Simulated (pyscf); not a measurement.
PySCF, gas phase, ωB97X-D3(BJ)/def2-SVP geometries. Correlated levels are frozen-core, on RHF or UHF. ΔMP2 is the change of the MP2 total energy from the triple- to the quadruple-zeta basis.

Q: How much does it cost (ΔH, 298 K, CCSD(T)/def2-TZVPP + ΔMP2(QZVPP)) to split H₃C–Te–SH at its S–Te bond into H₃C–Te• + SH•?

A: S–Te to H₃C–Te• + SH•: 58.1 kcal/mol. Other isomers of H₃C–Te• were not searched in full and may lie lower. The CCSD(T) − MP2 part came from the unnamed code, without density fitting, on the same reference. The frozen core leaves the outer d or s,p core shells of the metals and heavy elements correlated in the MP2 and CC values, and def2-TZVPP describes them poorly, which can shift differences by a few kcal/mol. Left out: the spin-orbit lowering of SH and the larger one of H₃C–Te•, which would both make the bond weaker. Elements past Kr carry the def2 core potentials, without spin-orbit coupling.
